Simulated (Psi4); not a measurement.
# A workflow on H3NO (hydroxylamine)

Wanted: a structure relaxation (PBEh-3c/def2-mSVP), then the harmonic vibrations, then a single-point energy (CCSD(T)/cc-pVTZ) of H3NO (hydroxylamine). 

The results are computed with Psi4 1.11.

**1. The structure to begin with**

H3NO has 5 atoms, charge 0, and is taken as a singlet. SMILES: `NO`. The shape is that of a GFN2-xTB optimisation. This is one conformer, not always the lowest. The run starts from this shape.

Bond lengths: N1–O2 1.432 Å, N1–H3 1.020 Å, N1–H4 1.020 Å, O2–H5 0.966 Å. Angles: N1–O2–H5 105.0°, O2–N1–H3 105.6°, O2–N1–H4 105.6°, H3–N1–H4 107.4°.

**2. A structure relaxation at PBEh-3c/def2-mSVP (density fitting) (run 1)**

Contents of calc.in:

```
memory 1.6 GB

molecule {
  0 1
  N     -0.178910    -0.366440    -0.312920
  O      0.371730     0.674250     0.501760
  H     -0.161770    -1.206140     0.265260
  H     -1.156690    -0.114310    -0.454620
  H      1.125640     1.012630     0.000530
}

set globals {
  reference    rks
  geom_maxiter 60
}

energy_value, wavefunction = optimize("pbeh-3c", return_wfn=True)
```

Started as:

```console
$ psi4 calc.in calc.out -n 1
```

calc.out:

```text
Psi4 1.11 release

gradient() will perform analytic gradient computation.

   => Loading Basis Set <=

    Name: DEF2-MSVP
    Role: ORBITAL
    Keyword: BASIS

   => PBEH3C: Empirical Dispersion <=

        s6 =       1.000000
        s8 =       0.000000
        a1 =       0.486000
        a2 =       4.500000

         ---------------------------------------------------------
                                   SCF
                              RKS Reference
                        1 Threads,   1525 MiB Core
         ---------------------------------------------------------

  ==> Geometry <==

    Molecular point group: c1
    Full point group: C1

    Geometry (in Angstrom), charge = 0, multiplicity = 1:

       Center              X                  Y                   Z               Mass
    ------------   -----------------  -----------------  -----------------  -----------------
         N           -0.277214873647    -0.528245548289    -0.417502245973    14.003074004430
         O            0.273425126353     0.512444451711     0.397177754027    15.994914619570
         H           -0.260074873647    -1.367945548289     0.160677754027     1.007825032230
         H           -1.254994873647    -0.276115548289    -0.559202245973     1.007825032230
         H            1.027335126353     0.850824451711    -0.104052245973     1.007825032230

  Running in c1 symmetry.

  Rotational constants: A =      6.50690  B =      0.85374  C =      0.84805 [cm^-1]
  Rotational constants: A = 195071.88123  B =  25594.46219  C =  25423.83238 [MHz]
  Nuclear repulsion =   39.301944041809605

  Charge       = 0
  Multiplicity = 1
  Electrons    = 18
  Nalpha       = 9
  Nbeta        = 9

  ==> Algorithm <==

  SCF Algorithm Type is DF.
  DIIS enabled.
  MOM disabled.
  Fractional occupation disabled.
  Guess Type is SAD.
  Energy threshold   = 1.00e-08
  Density threshold  = 1.00e-08
  Integral threshold = 1.00e-12

  ==> Primary Basis <==

  Basis Set: DEF2-MSVP
    Blend: DEF2-MSVP
    Number of shells: 20
    Number of basis functions: 36
    Number of Cartesian functions: 38
    Spherical Harmonics?: true
    Max angular momentum: 2

  ==> DFT Potential <==

   => LibXC <=

    Version 7.1.2

   => Composite Functional: PBEH3C <=

    PBE Hybrid based 3C composite method with a small basis set, gCP and D3(BJ)

    Deriv               =              1
    GGA                 =           TRUE
    Meta                =          FALSE

    Exchange Hybrid     =           TRUE
    MP2 Hybrid          =          FALSE

   => Exchange Functionals <=

    0.5800     XC_GGA_X_PBE

   => Exact (HF) Exchange <=

    0.4200               HF

   => Correlation Functionals <=

    1.0000     XC_GGA_C_PBE

   => LibXC Density Thresholds  <==

    XC_GGA_C_PBE:  1.00E-12
    XC_GGA_X_PBE:  1.00E-15

   => Molecular Quadrature <=

    Radial Scheme          =       TREUTLER
    Pruning Scheme         =           NONE
    Nuclear Scheme         =       TREUTLER

    Blocking Scheme        =         OCTREE
    BS radius alpha        =              1
    Pruning alpha          =              1
    Radial Points          =             75
    Spherical Points       =            302
    Total Points           =         108558
    Total Blocks           =            867
    Max Points             =            256
    Max Functions          =             36
    Weights Tolerance      =       1.00E-15

   => Loading Basis Set <=

    Name: (DEF2-MSVP AUX)
    Role: JKFIT
    Keyword: DF_BASIS_SCF

  ==> Integral Setup <==

  DFHelper Memory: AOs need 0.003 GiB; user supplied 1.014 GiB.
  SCF_SUBTYPE=INCORE selected. In-core MEM_DF algorithm will be used.
  Using in-core AOs.

  ==> MemDFJK: Density-Fitted J/K Matrices <==

    J tasked:                   Yes
    K tasked:                   Yes
    wK tasked:                   No
    Memory [MiB]:              1038
    Algorithm:                 Core
    Schwarz Cutoff:           1E-12
    Mask sparsity (%):       0.4630
    Fitting Condition:        1E-10

   => Auxiliary Basis Set <=

  Basis Set: (DEF2-MSVP AUX)
    Blend: DEF2-UNIVERSAL-JKFIT
    Number of shells: 68
    Number of basis functions: 208
    Number of Cartesian functions: 246
    Spherical Harmonics?: true
    Max angular momentum: 4

  Cached 100.0% of DFT collocation blocks in 0.103 [GiB].

  Minimum eigenvalue in the overlap matrix is 2.2490000121E-02.
  Reciprocal condition number of the overlap matrix is 5.7786497383E-03.
    Using symmetric orthogonalization.

  ==> Pre-Iterations <==

  SCF Guess: Superposition of Atomic Densities via on-the-fly atomic UHF (no occupation information).

   -------------------------
    Irrep   Nso     Nmo
   -------------------------
     A         36      36
   -------------------------
    Total      36      36
   -------------------------

  ==> Iterations <==

                           Total Energy        Delta E     RMS |[F,P]|

   @DF-RKS iter SAD:  -130.94262337735668   -1.30943e+02   0.00000e+00
[... 2 lines left out ...]
   @DF-RKS iter   3:  -131.42599150994226   -6.16835e-02   8.01640e-04 DIIS/ADIIS
[... 2 lines left out ...]
   @DF-RKS iter   6:  -131.42629882674134   -7.17813e-06   5.88488e-06 DIIS
[... 2 lines left out ...]
   @DF-RKS iter   9:  -131.42629885791996   -4.50768e-11   1.89549e-08 DIIS
[... 25 lines left out ...]
    Final Occupation by Irrep:
[... 10 lines left out ...]
    One-Electron Energy =                -257.7654026010372377
[... 2 lines left out ...]
    Empirical Dispersion Energy =           0.0109642809132344
[... 16 lines left out ...]
 Dipole X            :          0.3451149           -0.4551173           -0.1100025
[... 75 lines left out ...]
    Weights Tolerance      =       1.00E-15
[... 54 lines left out ...]
	   Step    Total Energy     Delta E     Max Force     RMS Force      Max Disp      RMS Disp   ~
[... 133 lines left out ...]
                           Total Energy        Delta E     RMS |[F,P]|
[... 3 lines left out ...]
   @DF-RKS iter   2:  -131.42676440874280   -2.88439e-05   7.27291e-05 DIIS
[... 2 lines left out ...]
   @DF-RKS iter   5:  -131.42676769841643   -9.13739e-08   2.93291e-06 DIIS
[... 2 lines left out ...]
   @DF-RKS iter   8:  -131.42676770351068   -5.71276e-12   1.34295e-08 DIIS
[... 8 lines left out ...]
    Final Occupation by Irrep:
[... 10 lines left out ...]
    One-Electron Energy =                -259.0188461989418442
[... 2 lines left out ...]
    Empirical Dispersion Energy =           0.0113825920459354
[... 16 lines left out ...]
 Dipole X            :          0.3400584           -0.4629121           -0.1228537
[... 44 lines left out ...]
    Weights Tolerance      =       1.00E-15
[... 54 lines left out ...]
	   Step    Total Energy     Delta E     Max Force     RMS Force      Max Disp      RMS Disp
[... 91 lines left out ...]
                           Total Energy        Delta E     RMS |[F,P]|
[... 3 lines left out ...]
   @DF-RKS iter   2:  -131.42713950977810   -4.82370e-06   1.14177e-04 DIIS/ADIIS
[... 2 lines left out ...]
   @DF-RKS iter   5:  -131.42714559439887   -4.17761e-08   2.09520e-06 DIIS
[... 2 lines left out ...]
   @DF-RKS iter   8:  -131.42714559713392   -1.73372e-12   6.68375e-09 DIIS
[... 13 lines left out ...]
  @DF-RKS Final Energy:  -131.42714559713392
[... 5 lines left out ...]
    Two-Electron Energy =                  97.1548785461560982
[... 2 lines left out ...]
    VV10 Nonlocal Energy =                  0.0000000000000000
[... 16 lines left out ...]
 Dipole Y            :          0.5559501           -0.7354220           -0.1794719
[... 91 lines left out ...]
	                                 ==> Convergence Check <==
[... 8 lines left out ...]
	  Convergence Criteria     1.00e-06 *    3.00e-04 *             o    1.20e-03 *             o
[... 91 lines left out ...]
   @DF-RKS iter   0:  -131.42826434293301   -1.31428e+02   1.92184e-04
[... 2 lines left out ...]
   @DF-RKS iter   3:  -131.42715227760621   -1.00024e-07   5.84903e-06 DIIS
[... 2 lines left out ...]
   @DF-RKS iter   6:  -131.42715229723976   -2.23139e-10   4.63755e-08 DIIS
[... 8 lines left out ...]
    Final Occupation by Irrep:
[... 10 lines left out ...]
    One-Electron Energy =                -258.7755933216307085
[... 2 lines left out ...]
    Empirical Dispersion Energy =           0.0111861080196737
[... 16 lines left out ...]
 Dipole X            :          0.3484042           -0.4638711           -0.1154669
[... 44 lines left out ...]
    Weights Tolerance      =       1.00E-15
[... 54 lines left out ...]
	   Step    Total Energy     Delta E     Max Force     RMS Force      Max Disp      RMS Disp
[... 91 lines left out ...]
                           Total Energy        Delta E     RMS |[F,P]|
[... 3 lines left out ...]
   @DF-RKS iter   2:  -131.42715138769501   -9.50237e-07   9.03791e-06 DIIS
[... 2 lines left out ...]
   @DF-RKS iter   5:  -131.42715147951674   -1.36944e-09   4.85730e-07 DIIS
[... 2 lines left out ...]
  Energy and wave function converged.
[... 23 lines left out ...]
    Final Occupation by Irrep:
              A
    DOCC [     9 ]
    NA   [     9 ]
    NB   [     9 ]

  @DF-RKS Final Energy:  -131.42715147966808

   => Energetics <=

    Nuclear Repulsion Energy =             39.8430613930849802
    One-Electron Energy =                -258.7916846908281627
    Two-Electron Energy =                  97.2026116495057551
    DFT Exchange-Correlation Energy =      -9.6923214367208832
    Empirical Dispersion Energy =           0.0111816052902234
    VV10 Nonlocal Energy =                  0.0000000000000000
    Total Energy =                       -131.4271514796680833

Computation Completed

Properties will be evaluated at   0.000000,   0.000000,   0.000000 [a0]

Properties computed using the SCF density matrix

 Multipole Moments:

 ------------------------------------------------------------------------------------
     Multipole            Electronic (a.u.)      Nuclear  (a.u.)        Total (a.u.)
 ------------------------------------------------------------------------------------

 L = 1.  Multiply by 2.5417464519 to convert [e a0] to [Debye]
 Dipole X            :          0.3515979           -0.4733581           -0.1217603
 Dipole Y            :          0.5539946           -0.7266632           -0.1726687
 Dipole Z            :          0.3646377           -0.4776252           -0.1129875
 Magnitude           :                                                    0.2395959

 ------------------------------------------------------------------------------------

	total time  =          1 seconds =       0.02 minutes

         ------------------------------------------------------------
                                   SCF GRAD
         ------------------------------------------------------------

  ==> Geometry <==

    Molecular point group: c1
    Full point group: C1

    Geometry (in Angstrom), charge = 0, multiplicity = 1:

       Center              X                  Y                   Z               Mass
    ------------   -----------------  -----------------  -----------------  -----------------
         N           -0.264270740903    -0.515835738648    -0.420195599402    14.003074004430
         O            0.263313127415     0.500701718687     0.400182159340    15.994914619570
         H           -0.266364498471    -1.348444881188     0.158900695265     1.007825032230
         H           -1.238301822503    -0.267331744751    -0.554456617821     1.007825032230
         H            0.997566147039     0.836479433721    -0.117280511968     1.007825032230

  Nuclear repulsion =   39.843061393084980

   => Molecular Quadrature <=

    Radial Scheme          =       TREUTLER
    Pruning Scheme         =           NONE
    Nuclear Scheme         =       TREUTLER

    Blocking Scheme        =         OCTREE
    BS radius alpha        =              1
    Pruning alpha          =              1
    Radial Points          =             75
    Spherical Points       =            302
    Total Points           =         108543
    Total Blocks           =            869
    Max Points             =            256
    Max Functions          =             36
    Weights Tolerance      =       1.00E-15

  -Total Gradient:
     Atom            X                  Y                   Z
    ------   -----------------  -----------------  -----------------
       1        0.000151033736     0.000026568113     0.000131790888
       2       -0.000051911908    -0.000113990632    -0.000109136522
       3       -0.000060725237    -0.000167506238     0.000021911019
       4        0.000011834929     0.000148982371    -0.000008200502
       5       -0.000050473300     0.000108676534    -0.000039179022

	total time  =          1 seconds =       0.02 minutes

    			-----------------------------------------

    			 OPTKING 3.0: for geometry optimizations

    			        with contributions from

    			-----------------------------------------

	                            ===> Fragment 1 <==

	 Z (Atomic Numbers)          Masses                          Geom
	       7.000000            14.003074         -0.49939932 -0.97478827 -0.79405460
	       8.000000            15.994915          0.49758970  0.94618912  0.75623468
	       1.000000             1.007825         -0.50335595 -2.54819152  0.30027880
	       1.000000             1.007825         -2.34005131 -0.50518378 -1.04777116
	       1.000000             1.007825          1.88512681  1.58071704 -0.22162805

	 - Coordinate -           - BOHR/RAD -       - ANG/DEG -
	 R(1,2)           =         2.662243           1.408798
	 R(1,3)           =         1.916554           1.014197
	 R(1,4)           =         1.916481           1.014158
[... 6 lines of this table left out ...]
	 D(4,1,2,5)       =        -2.155897        -123.523777

	        --- Internal Coordinate Step in ANG or DEG, aJ/ANG or AJ/DEG ---
	-------------------------------------------------------------------------------
	           Coordinate      Previous         Force          Change          New
	           ----------      --------        ------          ------        ------
	               R(1,2)       1.40880        0.00105        0.00020       1.40900
	               R(1,3)       1.01420       -0.00124       -0.00012       1.01408
	               R(1,4)       1.01416       -0.00021       -0.00009       1.01407
[... 6 lines of this table left out ...]
	           D(4,1,2,5)    -123.52378       -0.00001       -0.73746    -124.26123
	-------------------------------------------------------------------------------

	                                 ==> Convergence Check <==

	Measures of convergence in internal coordinates in au.

	Criteria marked as inactive (o), active & met (*), and active & unmet ( ).

	----------------------------------------------------------------------------------------------
	   Step    Total Energy     Delta E     Max Force     RMS Force      Max Disp      RMS Disp
	----------------------------------------------------------------------------------------------
	  Convergence Criteria     1.00e-06 *    3.00e-04 *             o    1.20e-03 *             o
	----------------------------------------------------------------------------------------------
	     5    -131.42715148    8.18e-07 *    2.10e-04 *    1.23e-04 o    1.29e-02      5.67e-03 o  ~
	----------------------------------------------------------------------------------------------

Next Geometry in Ang
	Fragment 1 (Ang)

	    N  -0.2653244168  -0.5146013829  -0.4210402978
	    O   0.2610962683   0.5033187497   0.3987181229
	    H  -0.2639611114  -1.3470536160   0.1580741095
	    H  -1.2403451849  -0.2693046666  -0.5533579018
	    H   1.0004766574   0.8332097036  -0.1152439074

    Final optimized geometry and variables:
    Molecular point group: c1
    Full point group: C1

    Geometry (in Angstrom), charge = 0, multiplicity = 1:

    N           -0.264270740903    -0.515835738648    -0.420195599402
    O            0.263313127415     0.500701718687     0.400182159340
    H           -0.266364498471    -1.348444881188     0.158900695265
    H           -1.238301822503    -0.267331744751    -0.554456617821
    H            0.997566147039     0.836479433721    -0.117280511968

    Psi4 run time: 0:00:08.57

[set-up sections that repeat, and orbital energies of the middle runs, are left out above]
```

On the terminal:

```text
Optimizer: Optimization complete!
```

Wall time 9.3 s (1 thread of Intel Xeon 6975P-C (Granite Rapids), shared host); peak memory 0.35 GiB.

Steps, from the record of the run:

```tsv
step	energy from the first frame kept (eV)	largest force (eV/Å)
0	0.0000	0.6556
1	-0.0128	0.4418
2	-0.0230	0.1089
3	-0.0232	0.0189
4	-0.0232	0.0104
```

After the run. Bond lengths: N1–O2 1.409 Å, N1–H3 1.014 Å, N1–H4 1.014 Å, O2–H5 0.959 Å. Angles: N1–O2–H5 103.0°, O2–N1–H3 105.1°, O2–N1–H4 105.1°, H3–N1–H4 105.9°.

(Part 1 of 2 ends here.)
